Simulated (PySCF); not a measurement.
# Basis set benchmark on one molecule

Molecule: SMILES CC(C)(C)N, C4H11N.

Atoms are numbered as in `[CH3:1][C:2]([CH3:3])([CH3:4])[NH2:5]`; H(Xn) means a hydrogen on atom n.

Geometry PBE0-D3(BJ)/def2-SVP throughout; GIAO in PySCF 2.14.0 with density-fitted response routines, gas phase, one conformer, non-relativistic; equivalent atoms averaged; functional PBE0.

Reference values (measured; solution, not stated per compound (mostly CDCl3 or CCl4); Pretsch, Buehlmann, Badertscher, Structure Determination of Organic Compounds, 4th ed. (2009)): δ(C2) = 47.2 ppm, δ(C1/C3/C4) = 32.9 ppm, δ(H(C1)/H(C3)/H(C4)) = 1.15 ppm. Computed shifts are taken against TMS, calculated as an isolated molecule at each level.

Question: How do the basis sets STO-3G, 6-31G, pcSseg-0, 6-31G*, def2-SVP, cc-pVDZ, pcSseg-1, 6-311+G(2d,p), aug-cc-pVDZ, def2-TZVP, IGLO-III, cc-pVTZ perform against the reference? Times are CPU seconds on shared hosts with different chips, so compare them loosely.

Answer: 
| basis set | functions | C2 | C1/C3/C4 | H(C1)/H(C3)/H(C4) | mean abs. error C | abs. error H | core-s |
| --- | --- | --- | --- | --- | --- | --- | --- |
| STO-3G | 36 | 46.6 | 26.6 | 0.84 | 3.4 | 0.31 | 2.9 |
| 6-31G | 67 | 44.7 | 33.6 | 1.31 | 1.6 | 0.16 | 5.6 |
| pcSseg-0 | 67 | 46.5 | 36.8 | 1.32 | 2.3 | 0.17 | 4.2 |
| 6-31G* | 92 | 43.6 | 32.1 | 1.12 | 2.2 | 0.03 | 7.7 |
| def2-SVP | 125 | 43.5 | 33.1 | 1.00 | 2.0 | 0.15 | 11 |
| cc-pVDZ | 125 | 47.5 | 33.8 | 1.04 | 0.6 | 0.11 | 9.3 |
| pcSseg-1 | 140 | 46.3 | 34.1 | 1.07 | 1.1 | 0.08 | 12 |
| 6-311+G(2d,p) | 201 | 47.3 | 32.8 | 1.00 | 0.1 | 0.15 | 20 |
| aug-cc-pVDZ | 214 | 47.4 | 32.4 | 1.10 | 0.3 | 0.05 | 21 |
| def2-TZVP | 221 | 48.2 | 33.7 | 1.03 | 0.9 | 0.12 | 24 |
| IGLO-III | 285 | 49.1 | 34.4 | 1.02 | 1.7 | 0.13 | 32 |
| cc-pVTZ | 304 | 48.0 | 33.5 | 1.02 | 0.7 | 0.13 | 37 |

For $^{13}$C the closest is 6-311+G(2d,p) (0.1 ppm, with aug-cc-pVDZ practically level) and the furthest STO-3G (3.4 ppm).

For $^{1}$H the closest is 6-31G* (0.03 ppm, with aug-cc-pVDZ practically level) and the furthest STO-3G (0.31 ppm). Where a smaller basis beats a larger one, errors probably cancel. One molecule is a small sample, and vibrational and solvent effects are absent from the calculation.

A small basis that lands close on one nucleus may do so by chance; judge by the trend and by all nuclei.

Hardware for the timed runs behind this: one thread of Arm Neoverse V1 (where recorded). Some machines were shared with other jobs.
